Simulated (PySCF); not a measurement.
These are PBE-D3(BJ)/def2-TZVP // B3LYP-D3(BJ)/def2-TZVP (PySCF) values and carry that method's errors. Gas-phase values, no solvent. 

Reference species (SMILES): `C=C=CC` (neutral, multiplicity 1).

* **HOMO–LUMO gap**: 5.42 eV
* **HOMO**: -6.06 eV

Changed species: `C1=CCC1`.

What does the change do to the HOMO–LUMO gap and HOMO?

the HOMO–LUMO gap goes up by 0.06 eV, to 5.48 eV; the HOMO stays essentially unchanged.
